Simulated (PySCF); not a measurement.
**C₄H₇N: a tour of settings**

Aim: see how C₄H₇N (`C=C/N=C\C`) answers to the choice of functional, basis, grid and SCF options.

Computed with PySCF 2.14.0, with density-fitted response routines of our own, on a single molecule in the gas phase. Atoms count from 0, in the outputs and in this text.

### 1 The molecule as given

12 atoms, charge 0, multiplicity 1; geometry from: GFN2-xTB.

Bonds of the start (Å): C0–C1 1.33, C1–N2 1.37, N2–C3 1.26, C3–C4 1.50, C0–H5 1.07, C0–H6 1.08, C1–H7 1.08, C3–H8 1.09, C4–H9 1.09, C4–H10 1.09, C4–H11 1.09.

### 2 NMR shieldings: PBE0/pcSseg-1

What the job is given:

```
{"job": {"kind": "nmr", "xc": "PBE0", "basis": "pcSseg-1"}, "charge": 0, "multiplicity": 1}
C      1.749864     0.612464     0.445998
C      1.295599    -0.008301    -0.638290
N      0.386937    -1.036177    -0.653605
C     -0.803494    -1.009021    -0.255394
C     -1.583842     0.166499     0.239390
H      2.569430     1.305818     0.391733
H      1.350077     0.401251     1.423535
H      1.740165     0.165785    -1.611329
H     -1.342385    -1.951844    -0.301842
H     -1.013786     1.085975     0.126631
H     -1.825678     0.023165     1.292221
H     -2.521689     0.243701    -0.308556
```

With the program's defaults for keys left out, this is: GIAO PBE0/pcSseg-1 NMR shielding, non-relativistic, gas phase.

On the command line:

```
$ OMP_NUM_THREADS=1 python probes_run.py task.json out
```

One launch serves the whole session: the jobs run in the order shown.

The log of the run:

```text
coarse grid: 9752 points
cycle   1  E = -210.9897267748  dE =  5.897e-01  |g| = 3.841e-01  |ddm| = 2.980e+00
cycle   2  E = -210.9729954839  dE =  1.673e-02  |g| = 4.815e-01  |ddm| = 7.224e-01
cycle   3  E = -211.0270103494  dE = -5.401e-02  |g| = 9.525e-02  |ddm| = 4.081e-01
cycle   4  E = -211.0288009527  dE = -1.791e-03  |g| = 3.431e-02  |ddm| = 7.768e-02
cycle   5  E = -211.0290184963  dE = -2.175e-04  |g| = 1.389e-02  |ddm| = 3.750e-02
cycle   6  E = -211.0290688004  dE = -5.030e-05  |g| = 3.036e-03  |ddm| = 1.419e-02
cycle   7  E = -211.0290709386  dE = -2.138e-06  |g| = 3.936e-04  |ddm| = 2.513e-03
final grid: 93432 points
cycle   8  E = -211.0578745366  dE = -2.755e-05  |g| = 6.430e-03  |ddm| = 2.244e-02
cycle   9  E = -211.0578739104  dE =  6.263e-07  |g| = 6.736e-03  |ddm| = 1.113e-02
cycle  10  E = -211.0578850477  dE = -1.114e-05  |g| = 1.228e-03  |ddm| = 5.916e-03
cycle  11  E = -211.0578853751  dE = -3.274e-07  |g| = 2.618e-04  |ddm| = 1.000e-03
cycle  12  E = -211.0578853896  dE = -1.455e-08  |g| = 5.517e-05  |ddm| = 2.412e-04
cycle  13  E = -211.0578853903  dE = -6.359e-10  |g| = 1.991e-05  |ddm| = 6.038e-05
converged SCF energy = -211.0578853903

GIAO shielding tensors (ppm)
atom      isotropic    diamagn.    paramagn.     s11        s22        s33       span
  0 C       89.820     256.398    -166.578      9.171     96.326    163.964    154.792
  1 C       37.485     255.525    -218.039    -74.003     58.299    128.160    202.162
  2 N     -123.108     330.349    -453.457   -425.091   -136.817    192.583    617.673
  3 C       25.304     253.670    -228.366    -67.542     14.934    128.521    196.063
  4 C      167.912     252.622     -84.711    142.815    172.452    188.468     45.653
  5 H       27.363      30.069      -2.706     25.220     26.833     30.037      4.816
  6 H       27.573      32.989      -5.416     24.904     27.120     30.695      5.791
  7 H       24.445      30.394      -5.949     22.637     23.415     27.282      4.645
  8 H       24.036      30.034      -5.998     21.305     23.384     27.419      6.114
  9 H       28.864      32.212      -3.348     24.311     29.786     32.496      8.185
 10 H       30.059      30.414      -0.354     26.843     27.883     35.453      8.610
 11 H       30.101      29.498       0.603     27.257     27.670     35.376      8.119
```

Wall time 14 s (1 thread of Intel Xeon Platinum 8488C, shared host); peak memory 0.55 GiB.

The references, computed at this level on geometries of the same kind, shield at (ppm): ¹H TMS 31.72, ¹³C TMS 186.9, ¹⁵N NH3 267.7. Their shielding less the atom's gives the shift. The references are single molecules in the gas phase, so shifts against H2O, NH3, PH3, H3PO4 or CFCl3 are not on the usual liquid scales and can be off by tens of ppm. Atoms listed in one row are averaged.

```
       atoms                         environment  σ (ppm)  δ (ppm)  δ scaled to CDCl3
          C3                          C=N carbon     25.3    161.6              155.8
          C1                           alkene CH     37.5    149.4              143.9
          C0                terminal =CH2 carbon     89.8     97.1               92.9
          C4                       methyl carbon    167.9     19.0               16.6
          H8            hydrogen on a C=N carbon    24.04     7.68               7.35
          H7            hydrogen on an alkene CH    24.44     7.27               6.96
          H5  hydrogen on a terminal =CH2 carbon    27.36     4.35               4.21
          H6  hydrogen on a terminal =CH2 carbon    27.57     4.14               4.01
H9, H10, H11         hydrogen on a methyl carbon    29.67     2.04               2.03
          N2                      imine nitrogen   -123.1    390.8                  –
```

The scaled column applies a straight-line fit of computed shieldings to shifts measured in CDCl3 (root-mean-square error 0.16 ppm for H, 1.9 ppm for C).

Charges from the same density, by scheme (e):

```
atoms  Mulliken    IAO  Hirshfeld  ESP fit
   C0     -0.21  -0.38      -0.13    -0.67
   C1     -0.02  -0.04       0.00     0.31
   N2     -0.38  -0.25      -0.14    -0.61
   C3      0.03   0.05       0.06     0.49
   C4     -0.28  -0.47      -0.12    -0.38
```

Mayer bond orders: C0–C1 1.87, C1–N2 1.09, N2–C3 1.92, C3–C4 1.03.

The fields below are evaluated on a grid from the run's orbitals.

Frontier orbitals at PBE0/pcSseg-1, with the share of their density that lies nearest to each atom:

```
orbital  energy (eV)                    lies on
   HOMO        -6.41  N2 35 %; C0 28 %; C1 13 %
   LUMO        -0.46  C3 31 %; N2 24 %; C0 11 %
```

ELF in a plane through or near 4 of the atoms.

Values, 10 rows by 14 columns:
```
0.00 0.00 0.00 0.00 0.00 0.00 0.00 0.00 0.00 0.00 0.00 0.00 0.00 0.00
0.00 0.00 0.00 0.00 0.00 0.00 0.00 0.00 0.00 0.00 0.00 0.00 0.00 0.00
0.00 0.00 0.00 0.02 0.03 0.07 0.01 0.00 0.07 0.43 0.12 0.00 0.00 0.00
0.00 0.00 0.51 0.93 0.46 0.71 0.22 0.03 0.54 0.99 0.77 0.03 0.00 0.00
0.00 0.00 0.78 0.98 0.31 0.28 0.16 0.04 0.51 0.71 0.36 0.05 0.00 0.00
0.00 0.00 0.10 0.46 0.70 0.89 0.29 0.25 0.88 0.67 0.10 0.03 0.00 0.00
0.00 0.00 0.01 0.12 0.55 0.47 0.76 0.48 0.24 0.85 0.21 0.00 0.00 0.00
0.00 0.00 0.00 0.02 0.12 0.09 0.89 0.87 0.23 0.84 0.62 0.00 0.00 0.00
0.00 0.00 0.00 0.00 0.01 0.02 0.71 0.69 0.03 0.05 0.03 0.00 0.00 0.00
0.00 0.00 0.00 0.00 0.00 0.00 0.00 0.01 0.00 0.00 0.00 0.00 0.00 0.00
```
The map spans 10.8 Å across and 7.9 Å up, centred on the molecule. Atoms in the plane (x, y in Å): C0 (-1.8, 0.5), N2 (-0.1, -1.2), C3 (1.0, -0.8), H10 (1.8, 1.2).

On the surface of density 0.002 e/bohr³ the electrostatic potential runs from -1.61 V near N2 to 0.90 V near H10.

### 3 Excited states and response: PBE0/def2-SVPD

The job, as its differences from that of step 2:

```diff
@@ -1,2 +1,2 @@
-{"job": {"kind": "nmr", "xc": "PBE0", "basis": "pcSseg-1"}, "charge": 0, "multiplicity": 1}
+{"job": {"kind": "uv", "xc": "PBE0", "basis": "def2-SVPD", "nstates": 6, "ntriplets": 2}, "charge": 0, "multiplicity": 1}
 C      1.749864     0.612464     0.445998
```

Level: TDDFT PBE0/def2-SVPD, vertical, gas phase, core orbitals frozen in the response.

The log of the run:

```text
coarse grid: 9752 points
cycle   1  E = -210.8762640551  dE =  5.431e-01  |g| = 3.682e-01  |ddm| = 5.239e+00
cycle   2  E = -210.8580101694  dE =  1.825e-02  |g| = 4.724e-01  |ddm| = 2.020e+00
cycle   3  E = -210.9117611434  dE = -5.375e-02  |g| = 9.219e-02  |ddm| = 1.226e+00
cycle   4  E = -210.9134703263  dE = -1.709e-03  |g| = 3.390e-02  |ddm| = 1.725e-01
cycle   5  E = -210.9136881224  dE = -2.178e-04  |g| = 1.404e-02  |ddm| = 8.358e-02
cycle   6  E = -210.9137410927  dE = -5.297e-05  |g| = 2.983e-03  |ddm| = 3.050e-02
cycle   7  E = -210.9137432686  dE = -2.176e-06  |g| = 3.342e-04  |ddm| = 5.156e-03
final grid: 93432 points
cycle   8  E = -210.9420531303  dE = -3.105e-05  |g| = 6.098e-03  |ddm| = 1.029e-01
cycle   9  E = -210.9420520275  dE =  1.103e-06  |g| = 6.550e-03  |ddm| = 3.043e-02
cycle  10  E = -210.9420630105  dE = -1.098e-05  |g| = 1.290e-03  |ddm| = 1.686e-02
cycle  11  E = -210.9420633807  dE = -3.702e-07  |g| = 2.687e-04  |ddm| = 2.652e-03
cycle  12  E = -210.9420633968  dE = -1.612e-08  |g| = 5.126e-05  |ddm| = 6.990e-04
cycle  13  E = -210.9420633974  dE = -5.326e-10  |g| = 2.355e-05  |ddm| = 1.439e-04
converged SCF energy = -210.9420633974

Static polarisability (au): isotropic 58.609, principal 43.688 55.492 76.648

Singlet excitations
state   eV       nm        f      main configurations
  1   4.4293    279.9   0.04174   H->L 0.89
  2   6.1117    202.9   0.03917   H->L+1 0.88
  3   6.3219    196.1   0.04669   H->L+2 0.89
  4   6.6075    187.6   0.19169   H-1->L 0.72
  5   6.9827    177.6   0.05803   H->L+3 0.88
  6   7.0923    174.8   0.02439   H->L+4 0.75, H->L+5 0.12

Triplet excitations (Tamm-Dancoff, eV): 3.4391 4.5114
```

It took 16 s on 1 thread of Intel Xeon Platinum 8488C, shared host; peak memory 0.66 GiB.

The orbitals next to the gap, with their largest atomic shares:

```
orbital      eV                       atoms
 HOMO−3  -10.55   C0 22 %, C4 12 %, N2 12 %
 HOMO−2   -9.36   N2 26 %, C1 23 %, C3 16 %
 HOMO−1   -8.30   N2 36 %, C3 19 %, C1 16 %
   HOMO   -6.44   N2 34 %, C0 28 %, C1 18 %
   LUMO   -0.55   C3 30 %, N2 25 %, C0 13 %
 LUMO+1    0.74   C1 20 %, C0 15 %, C3 15 %
 LUMO+2    0.95  C4 19 %, C1 14 %, H11 12 %
```

With each of the 6 states as a Gaussian band of 0.4 eV half-width at 1/e, the curve within the window shown has maxima at 280 nm (ε 1,700), 188 nm (ε 10,000) L/(mol cm). Beyond the last state computed it falls off for lack of states. The curve at chosen wavelengths:

nm, ε (L/mol/cm) and a bar:
```
      168       1553 ####
      174       4378 #############
      180       7867 #######################
      187      10395 ##############################
      193       9423 ###########################
      199       6652 ###################
      205       3946 ###########
      212       1769 #####
      218        739 ##
      224        258 #
      230         80 
      237         43 
      243         98 
      249        246 #
      255        509 #
      262        934 ###
      268       1310 ####
      274       1587 ####
      280       1690 #####
      287       1577 ####
      293       1337 ####
      299       1040 ###
      305        750 ##
      312        472 #
      318        298 #
      324        179
```

Leading natural transition orbitals of singlet state 4: the hole lies on C0, C1 about 24 % each; N2 17 %; C3 10 %; the particle on C3 31 %; N2 24 %; H8 9 %.

Leading natural transition orbitals of singlet state 1: the hole lies on N2 47 %; C0 20 %; C1 9 %; the particle on C3 36 %; N2 29 %; H8 9 %.

Further results of this job:

```
           property  computed
  dipole moment (D)      1.87
polarisability (Å³)      8.68
 HOMO–LUMO gap (eV)      5.90
      −ε(HOMO) (eV)      6.44
```

### 4 Indirect couplings: revPBE/IGLO-III

What the job is given:

```
{"job": {"kind": "j", "xc": "revPBE", "basis": "IGLO-III", "scf": {"max_cycle": 59}}, "charge": 0, "multiplicity": 1}
C      1.574878     0.551218     0.401398
C      1.166039    -0.007471    -0.574461
N      0.348243    -0.932559    -0.588245
C     -0.723145    -0.908119    -0.229855
C     -1.425458     0.149849     0.215451
H      2.312487     1.175236     0.352560
H      1.215069     0.361126     1.281182
H      1.566148     0.149206    -1.450196
H     -1.208146    -1.756660    -0.271658
H     -0.912407     0.977377     0.113968
H     -1.643110     0.020849     1.162999
H     -2.269520     0.219331    -0.277700
```

Level: revPBE/IGLO-III indirect spin-spin coupling, non-relativistic, gas phase.

The log of the run:

```text
final grid: 93432 points
cycle   1  E = -211.0142418038  dE =  1.698e+00  |g| = 8.007e-01  |ddm| = 2.380e+00
cycle   2  E = -210.8666193386  dE =  1.476e-01  |g| = 1.091e+00  |ddm| = 2.501e+00
cycle   3  E = -211.1606179584  dE = -2.940e-01  |g| = 1.987e-01  |ddm| = 2.120e+00
cycle   4  E = -211.1674671805  dE = -6.849e-03  |g| = 9.726e-02  |ddm| = 1.652e-01
cycle   5  E = -211.1693103395  dE = -1.843e-03  |g| = 2.815e-02  |ddm| = 6.294e-02
cycle   6  E = -211.1694716442  dE = -1.613e-04  |g| = 1.143e-02  |ddm| = 2.762e-02
cycle   7  E = -211.1695057761  dE = -3.413e-05  |g| = 1.875e-03  |ddm| = 8.202e-03
cycle   8  E = -211.1695064855  dE = -7.094e-07  |g| = 5.521e-04  |ddm| = 1.506e-03
cycle   9  E = -211.1695065479  dE = -6.244e-08  |g| = 1.500e-04  |ddm| = 4.435e-04
cycle  10  E = -211.1695065534  dE = -5.511e-09  |g| = 3.333e-05  |ddm| = 1.418e-04
cycle  11  E = -211.1695065536  dE = -2.030e-10  |g| = 1.505e-05  |ddm| = 4.111e-05
converged SCF energy = -211.1695065536

Indirect spin-spin couplings (Hz)
  i      j    bonds     total        FC       PSO       DSO        SD
  0 C    1 C    1     72.643    80.265    -7.898     0.276         -
  0 C    2 N    2      0.218     0.543    -0.279     0.036    -0.082
  0 C    3 C    3      3.244     2.976     0.341    -0.074         -
  0 C    4 C    4     -0.924    -1.031     0.107    -0.000         -
  0 C    5 H    1    116.837   115.022     0.769     1.046         -
  0 C    6 H    1    112.142   110.287     0.713     1.142         -
  0 C    7 H    2      1.055     2.493    -0.672    -0.766         -
  0 C    8 H    4     -0.770    -0.806     0.628    -0.591         -
  0 C    9 H    5      1.102     1.062    -0.368     0.408         -
  0 C   10 H    5      1.692     1.753     0.011    -0.072         -
  0 C   11 H    5      0.644     0.631     0.414    -0.402         -
  1 C    2 N    1    -14.104   -16.862     2.807    -0.139     0.089
  1 C    3 C    2      2.272     2.637    -0.237    -0.128         -
  1 C    4 C    3      6.978     7.135    -0.152    -0.005         -
  1 C    5 H    2     -1.092     0.726    -1.174    -0.644         -
  1 C    6 H    2     -2.368    -0.417    -1.327    -0.624         -
  1 C    7 H    1    112.688   111.300    -0.183     1.570         -
  1 C    8 H    3     10.595    10.736     0.751    -0.891         -
  1 C   10 H    4     -1.345    -1.247     0.230    -0.328         -
  1 C   11 H    4     -1.019    -0.981     0.356    -0.393         -
  2 N    3 C    1    -24.671   -30.588     6.883    -0.117    -0.850
  2 N    4 C    2      2.856     2.078     0.720     0.041     0.017
  2 N    5 H    3     -4.109    -4.063    -0.319     0.312    -0.039
  2 N    6 H    3     -3.590    -3.671    -0.041     0.028     0.095
  2 N    7 H    2     -1.981    -2.548     0.482     0.120    -0.035
  2 N    8 H    2     -6.374    -7.540     1.192     0.237    -0.264
  2 N    9 H    3     -3.059    -3.526     0.324     0.045     0.098
  2 N   10 H    3     -2.038    -2.108    -0.098     0.241    -0.073
  2 N   11 H    3     -1.790    -1.997    -0.057     0.265    -0.001
  3 C    4 C    1     37.067    38.751    -1.984     0.300         -
  3 C    5 H    4     -1.321    -1.360     0.639    -0.600         -
  3 C    6 H    4     -1.353    -1.372    -0.042     0.061         -
  3 C    7 H    3      3.830     4.025     0.588    -0.783         -
  3 C    8 H    1    115.900   115.050    -0.705     1.556         -
  3 C    9 H    2     -5.568    -5.104    -0.288    -0.176         -
  3 C   10 H    2     -5.704    -5.630     0.052    -0.126         -
  3 C   11 H    2     -6.066    -5.801    -0.112    -0.153         -
  4 C    6 H    5      0.403     0.336    -0.133     0.199         -
  4 C    7 H    4     -0.955    -0.888     0.338    -0.405         -
  4 C    8 H    2     11.546    11.895     0.111    -0.460         -
  4 C    9 H    1     95.252    92.795     1.283     1.174         -
  4 C   10 H    1     94.572    91.695     1.772     1.105         -
  4 C   11 H    1     93.422    90.612     1.730     1.080         -
  5 H    6 H    2     -3.323    -3.869     5.398    -4.852         -
  5 H    7 H    3     12.155    12.566     0.593    -1.004         -
  5 H    9 H    6      0.192     0.195     0.426    -0.429         -
  5 H   10 H    6     -0.335    -0.286     1.296    -1.345         -
  5 H   11 H    6     -0.283    -0.262     1.691    -1.712         -
  6 H    7 H    3     13.092    13.556     4.322    -4.787         -
  6 H    8 H    5      0.317     0.350     1.399    -1.431         -
  6 H    9 H    6      0.514     0.543    -1.681     1.653         -
  6 H   10 H    6     -0.160    -0.165    -1.213     1.218         -
  6 H   11 H    6      0.281     0.275     1.491    -1.485         -
  7 H    8 H    4     -2.054    -2.022     2.784    -2.816         -
  7 H   10 H    5      3.372     3.424     2.219    -2.271         -
  7 H   11 H    5      3.464     3.509     1.499    -1.544         -
  8 H    9 H    3     11.247    11.385     4.083    -4.222         -
  8 H   10 H    3      2.554     2.663     1.214    -1.324         -
  8 H   11 H    3      5.251     5.374     0.661    -0.783         -
  9 H   10 H    2    -12.662   -13.019     3.885    -3.528         -
  9 H   11 H    2    -10.213   -10.575     4.043    -3.682         -
 10 H   11 H    2    -17.096   -17.494     4.059    -3.662         -
```

Run time: 31 s. Hardware: 1 thread of Intel Xeon Platinum 8488C, shared host; peak memory 0.66 GiB.

All coordinates were scaled by 0.9, so these values belong to a distorted geometry and are kept out of the summary. Its HOMO lies at -4.92 eV, against -6.41 eV in step 2 (PBE0/pcSseg-1), a different level, so the two don't compare directly.

(Continued in part 2 of 2.)
